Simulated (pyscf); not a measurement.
6 gas-phase steps of one pattern: 1,1-elimination on the singlet surface, Cl–Ge + Ge–H or Cl–Si + H–Si or Cl–Sn + H–Sn or F–Sn + H–Sn broken and Cl–H or F–H formed. Single points on ωB97X-D3(BJ)/def2-SVP structures (PySCF, gas phase). Correlated levels are frozen-core, on RHF or UHF. ΔMP2 is the change of the MP2 total energy from the triple- to the quadruple-zeta basis. Electronic energies in kcal/mol, from the reactant's lowest minimum found; ΔE‡ and ΔE at CCSD(T)/def2-TZVPP + ΔMP2(QZVPP). Rows were drawn at random from the steps of this pattern with a verified saddle, stable references and no exit in the data more than 5 kcal/mol lower.

```json
[
 {"row": "1", "step": "F–SnH(F)–F → F–Sn:–F [singlet] + HF", "ΔE": "-2.2", "ΔE‡": "45.3"},
 {"row": "2", "step": "F–SnH(Cl)–Cl -> Cl–Sn:–Cl [singlet] + HF", "ΔE": "+2.0", "ΔE‡": "45.7"},
 {"row": "3", "step": "F–SnH(Cl)–Cl → HCl + F–Sn:–Cl [singlet]", "ΔE": "+8.8", "ΔE‡": "45.4"},
 {"row": "4", "step": "Cl–SnH(Cl)–Cl → HCl + Cl–Sn:–Cl [singlet]", "ΔE": "+10.5", "ΔE‡": "44.7"},
 {"row": "5", "step": "Cl–GeH(Cl)–Cl → HCl + Cl–Ge:–Cl [singlet]", "ΔE": "+27.7", "ΔE‡": "?"},
 {"row": "6", "step": "Cl–SiH(Cl)–Cl → HCl + Cl–Si:–Cl [singlet]", "ΔE": "+57.0", "ΔE‡": "73.2"}
]
```

From a straight line through the complete rows, estimate the missing barrier and say how far the line can be trusted.

Over the 5 complete rows the means are +15.2 (ΔE) and 50.9 (ΔE‡); least squares gives b = 0.51 and a = 43.1 kcal/mol, with residuals of 2.6 kcal/mol (root mean square; largest 3.8, row 4). For row 5: 43.1 + 0.51 × (+27.7) = 57.2 kcal/mol. The computed barrier is 54.2 kcal/mol, 3.0 under the line. The line deserves little trust: its slope rests on the one silicon row (row 6), while the four tin barriers stay between 44.7 and 45.7 kcal/mol and show no rise with ΔE. The small miss for germanium doesn't prove a linear relation. Each barrier is that of the saddle found. The CCSD(T) − MP2 part came from the unnamed code, without density fitting, on the same reference. The frozen core leaves the outer d or s,p core shells of the metals and heavy elements correlated in the MP2 and CC values, and def2-TZVPP describes them poorly, which can shift differences by a few kcal/mol. Elements up to Kr have no core potential and no relativistic terms here. Elements past Kr carry the def2 core potentials, without spin-orbit coupling.
